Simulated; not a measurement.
A nudged elastic band was laid between two geometries of ClH + H5NSi (9 atoms, charge 0, multiplicity 1).

Level of theory: RKS PBE0-D4/def2-SVP.

```yaml
movable_images: 9
climbing_image: yes
spring: 5.0 eV/Å²
optimiser: quadratic models (default)
start_path: through a guess of the saddle point
force_threshold: 0.05 eV/Å
iteration_limit: 60
end_points: relaxed
```

First end point:

```xyz
9
Properties=species:S:1:pos:R:3
Si -0.130 0.250 0.093
N 0.087 -0.109 1.808
H -0.761 -0.302 2.338
H 0.657 0.549 2.338
H 1.230 0.375 -0.498
H -0.888 1.515 -0.160
H -0.882 -0.892 -0.495
Cl 1.661 -2.747 1.602
H 0.983 -1.609 1.788
```

Last end point:

```xyz
9
Properties=species:S:1:pos:R:3
Si 0.456 -0.149 -0.319
N -0.215 -0.431 2.344
H -1.121 -0.124 2.695
H 0.496 0.047 2.897
H 0.825 -0.001 -1.765
H 0.301 1.229 0.215
H -0.776 -0.980 -0.286
Cl 2.118 -1.138 0.468
H -0.127 -1.422 2.565
```

Problem. Which bonds break or form, and what moves?

Solution. Bonds broken: Si1–N2, Cl8–H9. Bonds formed: Si1–Cl8, N2–H9. ClH + H5NSi becomes ClH3Si + H3N.

Problem. What energy profile does the band end with?

Solution. It converged. The highest image is number 3 of 0 to 10, 7.3 kcal/mol above the first end and 15.2 kcal/mol above the last; the last end lies 7.9 kcal/mol below the first. A vibrational analysis at the climbing image gives one clearly imaginary mode, 143i cm⁻¹: a first-order saddle point. The orbitals stay closed-shell, which can raise the energy where a bond breaks towards radicals; this wasn't checked here.

| image | path coordinate (Å) | energy (kcal/mol) | Si1–N2 (Å) | Cl8–H9 (Å) | Si1–Cl8 (Å) |
| --- | --- | --- | --- | --- | --- |
| 0 | 0.00 | 0.0 | 1.77 | 1.34 | 3.80 |
| 1 | 0.47 | 0.6 | 1.77 | 1.35 | 3.44 |
| 2 | 0.93 | 5.0 | 1.82 | 1.50 | 3.05 |
| 3 | 1.40 | 7.3 | 1.89 | 1.85 | 2.74 |
| 4 | 1.85 | 6.1 | 1.95 | 2.12 | 2.42 |
| 5 | 2.30 | 5.4 | 2.01 | 2.32 | 2.30 |
| 6 | 2.75 | 4.1 | 2.09 | 2.44 | 2.24 |
| 7 | 3.20 | 0.6 | 2.19 | 2.56 | 2.18 |
| 8 | 3.65 | -4.0 | 2.33 | 2.71 | 2.13 |
| 9 | 4.10 | -7.1 | 2.52 | 2.89 | 2.10 |
| 10 | 4.55 | -7.9 | 2.76 | 3.09 | 2.09 |

Problem. What is the geometry of the highest image?

Solution. 
```xyz
9
Properties=species:S:1:pos:R:3
Si 0.067 -0.072 0.091
N 0.113 -0.182 1.976
H -0.808 -0.211 2.418
H 0.657 0.566 2.410
H 1.393 0.275 -0.464
H -0.730 1.212 0.023
H -0.818 -1.099 -0.499
Cl 1.433 -2.323 0.841
H 0.649 -1.136 2.017
```

Problem. What are the harmonic wavenumbers there?

Solution. 143i, 171, 315, 375, 531, 541, 607, 831, 851, 912, 991, 1022, 1206, 1522, 1545, 2132, 2290, 2330, 2444, 3514, 3607 cm⁻¹.

Run time: 7.1 min on 1 thread of Arm Neoverse V1, on a shared host, peak memory 0.17 GiB.
